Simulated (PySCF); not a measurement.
Compound: bicyclo[2.1.0]pentane, C5H8.
SMILES: `C1C[C@H]2C[C@@H]12`

All values: wB97X-D/def2-SVPD (PySCF, non-relativistic), on one gas-phase PBE0-D3(BJ)/def2-SVP geometry that isn't relaxed in the solvent. The solvent is an IEF-PCM continuum (cavity from Bondi-type radii × 1.2), and excitations are vertical TDDFT with non-equilibrium linear response and a frozen core. The model holds no explicit solvent molecules, cavitation or dispersion.

```tsv
run	E − E(gas) (kJ/mol)	HOMO (eV)	HOMO–LUMO gap (eV)	dipole (D)	lowest singlet (eV)	static polarisability (au)
gas	0.00	-9.24	11.85	0.26	7.59	54.6
P	-4.22	-9.20	11.92	0.32	7.65	73.9
Q	-1.84	-9.20	11.88	0.28	7.61	62.4
```

Problem. The runs were made in acetonitrile and benzene. Which run belongs to which solvent?

Solution. P = acetonitrile, Q = benzene. The dielectric constants are 2.271 (benzene), 35.69 (acetonitrile), and the energy falls further as ε rises. The optical constants n² used for the excitations are 2.25, 1.81 in the same order. In this model the ground state sees the solvent through ε alone.

Problem. How constant is the ratio of the lowering to (ε − 1)/(2ε + 1)?

Solution. 
```
     solvent  (ε − 1)/(2ε + 1)  E − E(gas) (kJ/mol)  ratio (kJ/mol)  polarisation term (kJ/mol)
     benzene             0.229                -1.84            -8.0                       -1.94
acetonitrile             0.479                -4.22            -8.8                       -4.54
```

The ratio changes by +9.5 % in size from benzene to acetonitrile. The polarisation term is half the interaction of the solute with the induced surface charges.

Rough CPU time on one thread of a shared machine: about 40 s. This is the whole response run at wB97X-D/def2-SVPD in acetonitrile, SCF included.

Note: wB97X-D ran without an empirical dispersion term, which enters the total energy and its gradient alone.

Timing: 3 timed runs behind this (TDDFT wB97X-D/def2-SVPD; inputs of 13 atoms) needed 33 to 40 s of wall time each, on one thread (processor not recorded).
